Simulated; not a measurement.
Born–Oppenheimer molecular dynamics of BH₅OS (8 atoms, charge 0, multiplicity 1). It starts at the highest image of a converged band. Of that band: Neighbouring images differ by up to 1.2 eV, so the band resolves the path poorly. A vibrational analysis at the climbing image gives one clearly imaginary mode, 1768i cm⁻¹: a first-order saddle point.

These are results of an electronic-structure code, RHF/def2-SVP, not measurements.

| Property | Result |
| --- | --- |
| ensemble | NVE (velocity Verlet) |
| time step | 0.5 fs |
| steps asked | 200 |
| starting velocities drawn for | 100 K |
| seed | 5848 |

First frame:

```xyz
8
Properties=species:S:1:pos:R:3
B -0.526 -0.242 -0.488
O 0.711 0.588 -0.768
H -0.421 -1.392 -0.799
H -1.557 0.345 -0.676
H 0.767 0.573 0.496
S -0.121 -0.102 1.619
H 0.526 1.434 -1.152
H 0.620 -1.204 1.768
```

Q: What does the run give?

A: The run went to its last step.

| Property | Result |
| --- | --- |
| steps done | 200 |
| time covered | 100 fs |
| mean temperature over the second half | 1050 K |
| spread of the potential energy over the second half | 14.4 meV per atom |
| mean potential energy of the second half above the start | -92.4 meV per atom |

The conserved energy stayed within 1.1 meV per atom of its start (net change 0.071 meV per atom), so the integration is sound. The system heated up, since it started high on the potential surface and ran downhill. A run of 0.1 ps of so small a system gives no equilibrium averages. The orbitals stay closed-shell, which can raise the energy where a bond breaks towards radicals; this wasn't checked here.

Q: What happens to the structure?

A: The step under study would form B1–S6, O2–H5 and break B1–O2, H5–S6. These pairs go: B1–S6 2.15 → 1.91 Å, O2–H5 1.27 → 1.00 Å, B1–O2 1.51 → 3.63 Å, H5–S6 1.58 → 5.17 Å. In the last frame they stand as after the step (other bonds may differ from the relaxed reactants and products). It ends as BH3S + H2O. Pairs count as bonded within 1.25 times the sum of covalent radii (0.12 Å more for H–H). Another seed would give other details.

Q: How do temperature and energy run in time?

A: 
```csv
time (fs),T (K),potential energy less start (eV),conserved less start (meV/atom)
0.0,100,0.000,0.00
3.0,71,0.022,0.03
6.0,79,0.017,0.04
9.0,293,-0.149,0.12
12.0,625,-0.409,-0.25
15.0,996,-0.700,-0.68
18.0,693,-0.459,0.22
21.0,970,-0.675,-0.05
24.0,1198,-0.856,-0.52
27.0,978,-0.682,-0.07
30.0,779,-0.520,0.79
33.0,834,-0.569,0.06
36.0,1061,-0.752,-0.80
39.0,1009,-0.711,-0.69
42.0,963,-0.668,0.24
45.0,1329,-0.962,-1.10
48.0,1279,-0.922,-0.89
51.0,912,-0.628,0.18
54.0,879,-0.601,0.38
57.0,983,-0.687,-0.27
60.0,1111,-0.787,-0.34
63.0,1071,-0.754,-0.03
66.0,1037,-0.726,0.08
69.0,1344,-0.972,-0.95
72.0,1273,-0.916,-0.72
75.0,798,-0.539,0.27
78.0,913,-0.632,-0.15
81.0,1251,-0.898,-0.65
84.0,1154,-0.818,-0.12
87.0,998,-0.695,0.19
90.0,1063,-0.749,-0.21
93.0,1145,-0.816,-0.74
96.0,901,-0.623,-0.21
99.0,787,-0.531,0.22
```

Run time: 7.1 min on 1 CPU thread of a shared host.
